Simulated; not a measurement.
Input file:

```yaml
crystal:
  periodic: [false, false, false]
  atoms:
    - {symbol: Ru, position_ang: [0.084376, -0.090803, 1.392126]}
    - {symbol: N, position_ang: [-0.080498, -0.172832, -0.232688]}
    - {symbol: H, position_ang: [-0.003878, 0.263635, -1.159438]}
basis:
  gaussian: {orbitals: def2-SVP}
magnetization: {spin_polarized: false}
hamiltonian: {xc: {name: B3LYP}, pseudopotentials: {relativity: none}}
correlation: {method: qcisd_t, electrons: outside_noble_gas, diis_vectors: 4}
scf: {omitted_lower_state_checks: [cluster_reference]}
output: {forces: true}
```

```sh
$ dft run in.yaml --threads 1 --pin off --events-out ev --progress --plain --max-ram 2393MiB
```

(1) One thing in this input was set wrong on purpose, beside settings that are merely unusual. What is the gravest fault, and what does the program do?

Results:

(1) A method name that the input doesn't accept. How the run ends: refused.
```
Error: YAML parse error: error: line 11 column 23: unknown variant `qcisd_t`, expected one of mp2, rpa, ccsd, ccsd_t, bccd, bccd_t, ccsdt, ccsdt_q, ccsdt_q_b, ccsdtq, fci, sc_nevpt2, fic_nevpt4_sd, fic_mrcisd_q, fic_mrcisd_q_relaxed
  --> <input>:11:23
   |
 9 | magnetization: {spin_polarized: false}
10 | hamiltonian: {xc: {name: B3LYP}, pseudopotentials: {relativity: none}}
11 | correlation: {method: qcisd_t, electrons: outside_noble_gas, diis_vectors: 4}
   |                       ^ unknown variant `qcisd_t`, expected one of mp2, rpa, ccsd, ccsd_t, bccd, bccd_t, ccsdt, ccsdt_q, ccsdt_q_b, ccsdtq, fci, sc_nevpt2, fic_nevpt4_sd, fic_mrcisd_q, fic_mrcisd_q_relaxed
12 | scf: {omitted_lower_state_checks: [cluster_reference]}
13 | output: {forces: true}
   |
```

Timing: the CCSD(T)/def2-SVP run behind this (3 atoms in its input) lasted 0.06 s of wall time on one thread of AMD EPYC. The host was shared, so the time is rough. The program was a development build.
